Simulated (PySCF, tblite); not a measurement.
# C4H6S: bond homolysis, part 3 of 4

tblite 0.8.0 and PySCF 2.14.0. Atoms count from 0. Earlier steps stand in the parts before.

## Step 23: Single point (C3H3S radical): M06-2X/def2-TZVP

Geometry: PBE0-D3(BJ)/def2-SVP.

Job settings and geometry (Å):

```
{"job": {"kind": "sp", "xc": "M06-2X", "basis": "def2-TZVP", "grid": 3}, "charge": 0, "multiplicity": 2}
C      0.876647     0.165730     0.304283
C     -0.336201     0.239856     0.326999
C     -1.787235     0.320669     0.407788
S     -2.644250    -0.139374    -1.137398
H     -2.161175    -0.291009     1.242725
H     -2.097805     1.358805     0.603950
H     -2.239053    -1.426938    -1.145719
```

Log:

```text
coarse grid: 29272 points
cycle   1  E = -513.9550301853  dE =  6.270e-01  |g| = 3.823e-01  |ddm| = 1.723e+00
cycle   2  E = -513.6670749843  dE =  2.880e-01  |g| = 7.867e-01  |ddm| = 1.581e+00
cycle   3  E = -514.0756298382  dE = -4.086e-01  |g| = 1.292e-01  |ddm| = 1.227e+00
cycle   4  E = -514.0846998339  dE = -9.070e-03  |g| = 1.100e-01  |ddm| = 2.511e-01
cycle   5  E = -514.0936785324  dE = -8.979e-03  |g| = 5.173e-02  |ddm| = 1.487e-01
cycle   6  E = -514.0979172772  dE = -4.239e-03  |g| = 2.797e-02  |ddm| = 1.508e-01
cycle   7  E = -514.0999395977  dE = -2.022e-03  |g| = 1.331e-02  |ddm| = 1.544e-01
cycle   8  E = -514.1003766746  dE = -4.371e-04  |g| = 1.150e-02  |ddm| = 4.816e-02
cycle   9  E = -514.1010593539  dE = -6.827e-04  |g| = 1.238e-02  |ddm| = 7.171e-02
cycle  10  E = -514.1013979087  dE = -3.386e-04  |g| = 1.081e-02  |ddm| = 3.771e-02
cycle  11  E = -514.1023111879  dE = -9.133e-04  |g| = 8.698e-03  |ddm| = 1.030e-01
cycle  12  E = -514.1031160763  dE = -8.049e-04  |g| = 8.636e-03  |ddm| = 1.037e-01
cycle  13  E = -514.1036899310  dE = -5.739e-04  |g| = 7.781e-03  |ddm| = 8.126e-02
cycle  14  E = -514.1038443397  dE = -1.544e-04  |g| = 7.277e-03  |ddm| = 4.156e-02
cycle  15  E = -514.1047928713  dE = -9.485e-04  |g| = 1.554e-02  |ddm| = 2.330e-01
cycle  16  E = -514.1047666554  dE =  2.622e-05  |g| = 1.328e-02  |ddm| = 2.621e-02
cycle  17  E = -514.1048849416  dE = -1.183e-04  |g| = 1.858e-02  |ddm| = 1.121e-01
cycle  18  E = -514.1049183677  dE = -3.343e-05  |g| = 1.190e-02  |ddm| = 7.586e-02
cycle  19  E = -514.1050146121  dE = -9.624e-05  |g| = 6.340e-03  |ddm| = 2.508e-01
cycle  20  E = -514.1052319793  dE = -2.174e-04  |g| = 5.870e-03  |ddm| = 1.568e-01
cycle  21  E = -514.1052874320  dE = -5.545e-05  |g| = 7.882e-03  |ddm| = 8.536e-02
cycle  22  E = -514.1052881734  dE = -7.414e-07  |g| = 3.673e-03  |ddm| = 9.266e-02
cycle  23  E = -514.1053382593  dE = -5.009e-05  |g| = 2.005e-03  |ddm| = 8.445e-02
cycle  24  E = -514.1053735543  dE = -3.529e-05  |g| = 1.383e-03  |ddm| = 9.238e-02
cycle  25  E = -514.1053770147  dE = -3.460e-06  |g| = 8.409e-04  |ddm| = 6.556e-03
final grid: 90664 points
cycle  26  E = -514.1055322889  dE = -7.305e-06  |g| = 1.584e-03  |ddm| = 1.918e-02
cycle  27  E = -514.1055311968  dE =  1.092e-06  |g| = 2.352e-03  |ddm| = 1.121e-02
cycle  28  E = -514.1055340084  dE = -2.812e-06  |g| = 4.065e-04  |ddm| = 7.982e-03
cycle  29  E = -514.1055343118  dE = -3.033e-07  |g| = 2.486e-04  |ddm| = 1.892e-03
cycle  30  E = -514.1055346754  dE = -3.636e-07  |g| = 2.068e-04  |ddm| = 2.808e-03
cycle  31  E = -514.1055352944  dE = -6.190e-07  |g| = 1.577e-04  |ddm| = 4.324e-03
cycle  32  E = -514.1055356521  dE = -3.577e-07  |g| = 8.322e-05  |ddm| = 6.169e-03
cycle  33  E = -514.1055357459  dE = -9.381e-08  |g| = 5.611e-05  |ddm| = 2.117e-03
cycle  34  E = -514.1055357856  dE = -3.974e-08  |g| = 2.346e-05  |ddm| = 2.182e-03
cycle  35  E = -514.1055357888  dE = -3.164e-09  |g| = 1.179e-05  |ddm| = 2.803e-04
converged SCF energy = -514.1055357888
```

It took 56 s on 1 thread of Arm Neoverse N1, shared host.

## Step 24: Geometry optimisation with GFN2-xTB

This step treats C₄H₅S radical, labelled `[CH2]C#CCS` (the label fixes atoms and charge, not where charge and spin sit).

Job settings and geometry (Å):

```
{"job": {"kind": "relax", "xc": "GFN2-xTB", "basis": "xTB"}, "charge": 0, "multiplicity": 2}
C      2.320900    -0.031700     0.275400
C      0.847200     0.115300     0.309600
C     -0.330800     0.216400     0.375500
C     -1.797400     0.344600     0.398300
S     -2.643700    -0.153100    -1.123200
H      2.698300    -0.366000     1.238500
H      2.608200    -0.752000    -0.495000
H     -2.193100    -0.249700     1.259400
H     -2.095400     1.367400     0.583900
H     -2.168000    -1.412100    -1.166100
```

Log:

```text
step      E/eV     max force
  0    -386.21421    6.211
  1    -386.13138    8.229
  2    -386.61577    1.876
  3    -386.71221    1.616
  4    -386.78007    1.435
  5    -386.86316    0.715
  6    -386.88629    0.523
  7    -386.89789    0.408
  8    -386.90413    0.385
  9    -386.91231    0.331
 10    -386.92018    0.360
 11    -386.92583    0.189
 12    -386.92845    0.148
 13    -386.92954    0.103
 14    -386.93030    0.089
 15    -386.93094    0.085
 16    -386.93158    0.102
 17    -386.93253    0.130
 18    -386.93387    0.172
 19    -386.93529    0.183
 20    -386.93657    0.135
 21    -386.93766    0.093
 22    -386.93864    0.099
 23    -386.93956    0.090
 24    -386.94009    0.057
 25    -386.94032    0.038
 26    -386.94051    0.049
 27    -386.94072    0.042
 28    -386.94092    0.042
 29    -386.94110    0.036
 30    -386.94125    0.042
 31    -386.94136    0.035
 32    -386.94145    0.028
 33    -386.94157    0.032
 34    -386.94171    0.050
 35    -386.94189    0.061
 36    -386.94204    0.043
 37    -386.94215    0.029
 38    -386.94225    0.028
 39    -386.94239    0.054
 40    -386.94257    0.068
 41    -386.94277    0.056
 42    -386.94297    0.055
 43    -386.94321    0.058
 44    -386.94356    0.080
 45    -386.94407    0.110
 46    -386.94469    0.100
 47    -386.94538    0.082
 48    -386.94627    0.107
 49    -386.94780    0.153
 50    -386.93494    0.679
 51    -386.94989    0.167
 52    -386.95092    0.207
 53    -386.95392    0.138
 54    -386.95462    0.302
 55    -386.95699    0.127
 56    -386.95818    0.131
 57    -386.96133    0.219
 58    -386.96411    0.202
 59    -386.96806    0.116
 60    -386.96884    0.202
 61    -386.97026    0.090
 62    -386.97115    0.075
 63    -386.97220    0.079
 64    -386.97299    0.088
 65    -386.97411    0.103
 66    -386.97523    0.091
 67    -386.97628    0.122
 68    -386.97701    0.124
 69    -386.97791    0.103
 70    -386.97862    0.072
 71    -386.97948    0.050
 72    -386.98012    0.093
 73    -386.98055    0.064
 74    -386.98084    0.082
 75    -386.98118    0.115
 76    -386.98155    0.057
 77    -386.98192    0.057
 78    -386.98229    0.042
 79    -386.98255    0.065
 80    -386.98284    0.043
 81    -386.98314    0.052
 82    -386.98345    0.051
 83    -386.98376    0.045
 84    -386.98419    0.107
 85    -386.98234    0.268
 86    -386.98476    0.102
 87    -386.98512    0.098
 88    -386.98517    0.138
 89    -386.98636    0.090
 90    -386.98661    0.073
 91    -386.98693    0.042
 92    -386.98708    0.063
 93    -386.98756    0.098
 94    -386.98785    0.110
 95    -386.98841    0.084
 96    -386.98868    0.060
 97    -386.98894    0.035
 98    -386.98910    0.016
 99    -386.98913    0.016
100    -386.98916    0.015
101    -386.98917    0.012
102    -386.98919    0.007
```

The steps of the relaxation: (not every step is listed) (the energy doesn't fall at every step)

```tsv
step	energy from step 0 (eV)	largest force (eV/Å)
0	0.0000	6.2106
1	0.0828	8.2289
2	-0.4016	1.8763
3	-0.4980	1.6156
4	-0.5659	1.4353
5	-0.6490	0.7148
6	-0.6721	0.5231
7	-0.6837	0.4079
8	-0.6899	0.3848
16	-0.7174	0.1022
24	-0.7259	0.0567
32	-0.7272	0.0281
40	-0.7284	0.0680
48	-0.7321	0.1069
56	-0.7440	0.1309
64	-0.7588	0.0883
72	-0.7659	0.0930
80	-0.7686	0.0434
88	-0.7710	0.1382
96	-0.7745	0.0601
97	-0.7747	0.0345
98	-0.7749	0.0158
99	-0.7749	0.0164
100	-0.7750	0.0149
101	-0.7750	0.0115
102	-0.7750	0.0070
```

Distances of close pairs at the start and the end, largest changes first:

```tsv
bond	before (Å)	after (Å)	change (Å)
C0–C1	1.481	1.346	-0.136
C3–S4	1.811	1.872	+0.061
C2–C3	1.472	1.424	-0.048
C1–C2	1.184	1.226	+0.042
C3–H7	1.119	1.091	-0.028
C0–H6	1.093	1.075	-0.018
S4–H9	1.347	1.331	-0.016
C0–H5	1.087	1.075	-0.012
```

The end geometry stands in the next job.

## Step 25: Harmonic vibrations with GFN2-xTB

Job settings and geometry (Å):

```
{"job": {"kind": "ir", "xc": "GFN2-xTB", "basis": "xTB"}, "charge": 0, "multiplicity": 2}
C      2.138786    -0.294039     0.287543
C      0.819602    -0.032523     0.340537
C     -0.371061     0.242343     0.440173
C     -1.780793     0.441643     0.408869
S     -2.533184    -0.387509    -1.091252
H      2.556882    -1.124385     0.828048
H      2.797298     0.315503    -0.305054
H     -2.280497     0.025951     1.285162
H     -2.045405     1.492474     0.284320
H     -2.055411    -1.600196    -0.822178
```

Log:

```text
mode    cm-1     km/mol
  1      91.2      0.80
  2     129.6      1.34
  3     171.5     23.33
  4     235.6     22.26
  5     282.1      0.96
  6     297.0      7.09
  7     400.4      9.36
  8     613.5      5.97
  9     682.3     32.13
 10     743.5      6.77
 11     836.1      7.35
 12     916.7      4.85
 13     964.3      4.71
 14    1113.7      1.61
 15    1178.5     12.68
 16    1317.8      0.66
 17    1402.3      0.11
 18    1435.9      6.44
 19    2177.2      0.87
 20    2442.6    136.40
 21    2955.8      9.89
 22    2975.0      5.89
 23    3102.6      6.30
 24    3127.5     16.05
ZPE 177.004  H(298)-E 198.256  G(298)-E 94.578 kJ/mol  S 347.74 J/(mol K)
```

The strongest bands and the atoms that carry them (share of the mass-weighted mode):

```tsv
cm⁻¹	km/mol	atoms
172	23.3	H9 62 %, C2 14 %
236	22.3	H9 22 %, C1 18 %, C2 15 %
400	9.4	C2 56 %, C1 29 %
682	32.1	H6 39 %, H5 38 %, C0 22 %
1178	12.7	H8 48 %, H7 37 %, C3 11 %
2443	136.4	H9 97 %
2956	9.9	H7 91 %
3128	16.1	H6 47 %, H5 43 %, C0 10 %
```

## Step 26: Relaxing the molecule at PBE0-D3(BJ)/def2-SVP

This step treats C4H5S radical, labelled `[CH2]C#CCS` (the label fixes atoms and charge, not where charge and spin sit).

The job, as its differences from that of step 25:

```diff
@@ -1,2 +1,2 @@
-{"job": {"kind": "ir", "xc": "GFN2-xTB", "basis": "xTB"}, "charge": 0, "multiplicity": 2}
+{"job": {"xc": "PBE0", "basis": "def2-SVP", "d3": "d3bj", "grid": 1, "kind": "geom"}, "charge": 0, "multiplicity": 2}
 C      2.138786    -0.294039     0.287543
```

Log:

```text
step   0  E = -552.94671105  max force = 0.013614
step   1  E = -552.94914818  max force = 0.004395
step   2  E = -552.94924818  max force = 0.000480
step   3  E = -552.94925845  max force = 0.000334
optimisation converged
```


The steps of the relaxation:

```tsv
step	energy from step 0 (eV)	largest force component (eV/Å)
0	0.0000	0.7001
1	-0.0663	0.2260
2	-0.0690	0.0247
3	-0.0693	0.0172
```

Distances of close pairs at the start and the end, largest changes first:

```tsv
bond	before (Å)	after (Å)	change (Å)
C3–S4	1.872	1.840	-0.032
C0–C1	1.346	1.369	+0.023
C2–C3	1.424	1.445	+0.021
S4–H9	1.331	1.350	+0.019
C0–H5	1.075	1.093	+0.018
C0–H6	1.075	1.093	+0.018
C3–H8	1.091	1.102	+0.011
C3–H7	1.091	1.101	+0.010
```

The end geometry stands in the next job.

```tsv
at the end point	value
point group (found at 0.08 Å tolerance)	C1
rotational constants (GHz, main isotopes)	15.188, 1.579, 1.468
dipole moment (D)	1.15
⟨S²⟩	0.778
```

## Step 27: Single point (C₄H₅S radical, [CH2]C#CCS): M06-2X/def2-TZVP

Geometry: PBE0-D3(BJ)/def2-SVP.

Job settings and geometry (Å):

```
{"job": {"kind": "sp", "xc": "M06-2X", "basis": "def2-TZVP", "grid": 3}, "charge": 0, "multiplicity": 2}
C      2.201561    -0.279036     0.259834
C      0.857285    -0.028162     0.313763
C     -0.353187     0.208689     0.369552
C     -1.783630     0.412977     0.386981
S     -2.656436    -0.375299    -1.027579
H      2.639887    -1.114097     0.812939
H      2.866371     0.347426    -0.340864
H     -2.226070     0.059054     1.331163
H     -2.031740     1.482573     0.293799
H     -2.265717    -1.635590    -0.743538
```

Log:

```text
coarse grid: 39400 points
cycle   1  E = -553.4543787671  dE =  6.726e-01  |g| = 2.080e-01  |ddm| = 2.342e+00
cycle   2  E = -553.4682766756  dE = -1.390e-02  |g| = 1.757e-01  |ddm| = 5.397e-01
cycle   3  E = -553.4824809823  dE = -1.420e-02  |g| = 6.240e-02  |ddm| = 1.790e-01
cycle   4  E = -553.4843216073  dE = -1.841e-03  |g| = 3.335e-02  |ddm| = 7.456e-02
cycle   5  E = -553.4849943525  dE = -6.727e-04  |g| = 8.621e-03  |ddm| = 3.874e-02
cycle   6  E = -553.4851266488  dE = -1.323e-04  |g| = 5.166e-03  |ddm| = 2.761e-02
cycle   7  E = -553.4851760631  dE = -4.941e-05  |g| = 1.786e-03  |ddm| = 1.918e-02
cycle   8  E = -553.4851859012  dE = -9.838e-06  |g| = 6.478e-04  |ddm| = 9.795e-03
final grid: 124392 points
cycle   9  E = -553.4855158086  dE = -8.664e-06  |g| = 1.183e-03  |ddm| = 2.463e-02
cycle  10  E = -553.4855161639  dE = -3.553e-07  |g| = 8.580e-04  |ddm| = 2.265e-03
cycle  11  E = -553.4855164867  dE = -3.228e-07  |g| = 2.093e-04  |ddm| = 1.076e-03
cycle  12  E = -553.4855165198  dE = -3.310e-08  |g| = 1.609e-04  |ddm| = 3.006e-04
cycle  13  E = -553.4855165400  dE = -2.024e-08  |g| = 5.827e-05  |ddm| = 2.158e-04
cycle  14  E = -553.4855165465  dE = -6.479e-09  |g| = 2.926e-05  |ddm| = 1.578e-04
converged SCF energy = -553.4855165465
```

Wall time 52 s (1 thread of Arm Neoverse N1, shared host); peak memory 0.63 GiB.

## Step 28: Optimising the geometry with GFN2-xTB

This step treats C4H5S radical, labelled `CC#C[CH]S` (the label fixes atoms and charge, not where charge and spin sit).

Job settings and geometry (Å):

```
{"job": {"kind": "relax", "xc": "GFN2-xTB", "basis": "xTB"}, "charge": 0, "multiplicity": 2}
C      2.320900    -0.031700     0.275400
C      0.847200     0.115300     0.309600
C     -0.330800     0.216400     0.375500
C     -1.797400     0.344600     0.398300
S     -2.643700    -0.153100    -1.123200
H      2.772800     0.932700     0.024300
H      2.709700    -0.358500     1.236200
H      2.619300    -0.748800    -0.479000
H     -2.095400     1.367400     0.583900
H     -2.168000    -1.412100    -1.166100
```

Log:

```text
step      E/eV     max force
  0    -386.88651    5.231
  1    -386.73706    8.103
  2    -387.14792    1.568
  3    -387.21718    1.199
  4    -387.26678    1.268
  5    -387.31686    0.557
  6    -387.33964    0.471
  7    -387.35742    0.351
  8    -387.36786    0.361
  9    -387.37922    0.337
 10    -387.38953    0.278
 11    -387.40010    0.286
 12    -387.40922    0.288
 13    -387.41550    0.213
 14    -387.41849    0.173
 15    -387.42089    0.174
 16    -387.42468    0.184
 17    -387.42936    0.166
 18    -387.43418    0.226
 19    -387.43861    0.189
 20    -387.44342    0.246
 21    -387.44847    0.242
 22    -387.45414    0.257
 23    -387.45754    0.217
 24    -387.45930    0.115
 25    -387.46050    0.087
 26    -387.46182    0.077
 27    -387.46223    0.060
 28    -387.46254    0.045
 29    -387.46274    0.040
 30    -387.46299    0.042
 31    -387.46321    0.052
 32    -387.46349    0.064
 33    -387.46385    0.048
 34    -387.46425    0.054
 35    -387.46453    0.040
 36    -387.46467    0.030
 37    -387.46476    0.032
 38    -387.46486    0.032
 39    -387.46494    0.019
 40    -387.46499    0.021
 41    -387.46501    0.021
 42    -387.46506    0.021
 43    -387.46514    0.026
 44    -387.46525    0.028
 45    -387.46534    0.021
 46    -387.46539    0.025
 47    -387.46544    0.027
 48    -387.46550    0.025
 49    -387.46560    0.025
 50    -387.46568    0.021
 51    -387.46572    0.014
 52    -387.46574    0.015
 53    -387.46576    0.010
 54    -387.46577    0.009
```

Along the way: (not every step is listed) (the energy doesn't fall at every step)

```tsv
step	energy from step 0 (eV)	largest force (eV/Å)
0	0.0000	5.2313
1	0.1495	8.1034
2	-0.2614	1.5679
3	-0.3307	1.1991
4	-0.3803	1.2680
5	-0.4304	0.5569
6	-0.4531	0.4712
7	-0.4709	0.3515
8	-0.4814	0.3606
12	-0.5227	0.2883
16	-0.5382	0.1842
20	-0.5569	0.2462
24	-0.5728	0.1147
28	-0.5760	0.0451
32	-0.5770	0.0643
36	-0.5782	0.0302
40	-0.5785	0.0212
44	-0.5787	0.0278
48	-0.5790	0.0250
49	-0.5791	0.0254
50	-0.5792	0.0207
51	-0.5792	0.0142
52	-0.5792	0.0146
53	-0.5793	0.0103
54	-0.5793	0.0088
```

Close pairs (by a distance rule), those that changed most:

```tsv
bond	before (Å)	after (Å)	change (Å)
C2–C3	1.472	1.360	-0.112
C3–S4	1.811	1.741	-0.070
C0–C1	1.481	1.442	-0.040
C1–C2	1.184	1.218	+0.033
S4–H9	1.347	1.333	-0.013
C0–H7	1.083	1.090	+0.008
C3–H8	1.081	1.074	-0.007
C0–H6	1.087	1.092	+0.005
```

The final coordinates are the input of the step that follows.

## Step 29: Infrared spectrum with GFN2-xTB

Job settings and geometry (Å):

```
{"job": {"kind": "ir", "xc": "GFN2-xTB", "basis": "xTB"}, "charge": 0, "multiplicity": 2}
C      2.272340    -0.066185     0.272903
C      0.847680     0.150978     0.226281
C     -0.351107     0.363956     0.223000
C     -1.696975     0.553347     0.173533
S     -2.761934    -0.445494    -0.774344
H      2.804901     0.861599     0.057155
H      2.570869    -0.413772     1.263872
H      2.559401    -0.817229    -0.463570
H     -2.193888     1.334896     0.717978
H     -1.816789    -1.249686    -1.261953
```

Log:

```text
mode    cm-1     km/mol
  1     -29.4      0.20
  2     109.1      0.04
  3     170.2      1.14
  4     227.6     23.42
  5     257.2      2.56
  6     305.9      0.01
  7     417.1      4.01
  8     500.4     33.74
  9     699.9      7.58
 10     878.2      9.59
 11     888.2     41.95
 12    1011.2      8.92
 13    1024.1     11.60
 14    1167.1     18.62
 15    1355.4      2.77
 16    1397.5      3.52
 17    1447.3      5.42
 18    1452.2      7.39
 19    2242.3     79.05
 20    2419.8    134.26
 21    2969.2     24.56
 22    2983.3     36.08
 23    2999.0     27.81
 24    3120.2      7.64
ZPE 179.870  H(298)-E 201.534  G(298)-E 96.681 kJ/mol  S 351.68 J/(mol K)
```

Which atoms move in the most intense modes:

```tsv
cm⁻¹	km/mol	atoms
228	23.4	H9 56 %, C1 19 %, C3 15 %
500	33.7	H8 73 %, C3 17 %, H9 10 %
888	42.0	C3 37 %, C0 28 %, H8 12 %
2242	79.0	C1 50 %, C2 48 %
2420	134.3	H9 97 %
2969	24.6	H6 71 %, H5 20 %
2983	36.1	H5 70 %, H6 19 %
2999	27.8	H7 88 %
```

## Step 30: Relaxing the molecule at PBE0-D3(BJ)/def2-SVP

This step treats C4H5S radical, labelled `CC#C[CH]S` (the label fixes atoms and charge, not where charge and spin sit).

The job, as its differences from that of step 29:

```diff
@@ -1,2 +1,2 @@
-{"job": {"kind": "ir", "xc": "GFN2-xTB", "basis": "xTB"}, "charge": 0, "multiplicity": 2}
+{"job": {"xc": "PBE0", "basis": "def2-SVP", "d3": "d3bj", "grid": 1, "kind": "geom"}, "charge": 0, "multiplicity": 2}
 C      2.272340    -0.066185     0.272903
```

Log:

```text
step   0  E = -552.96121190  max force = 0.017142
step   1  E = -552.96277536  max force = 0.002147
step   2  E = -552.96280473  max force = 0.000296
step   3  E = -552.96280616  max force = 0.000087
optimisation converged
```


Along the way:

```tsv
step	energy from step 0 (eV)	largest force component (eV/Å)
0	0.0000	0.8815
1	-0.0425	0.1104
2	-0.0433	0.0152
3	-0.0434	0.0045
```

Distances of close pairs at the start and the end, largest changes first:

```tsv
bond	before (Å)	after (Å)	change (Å)
C3–H8	1.074	1.093	+0.019
S4–H9	1.333	1.350	+0.017
C2–C3	1.360	1.377	+0.017
C1–C2	1.218	1.230	+0.013
C0–H7	1.090	1.102	+0.011
C0–H5	1.091	1.102	+0.011
C0–H6	1.092	1.103	+0.011
C0–C1	1.442	1.450	+0.008
```

The final coordinates are the input of the step that follows.

```tsv
at the end point	value
point group (found at 0.08 Å tolerance)	C1
rotational constants (GHz, main isotopes)	21.590, 1.447, 1.367
dipole moment (D)	1.68
⟨S²⟩	0.771
```

(Part 3 of 4 ends here.)
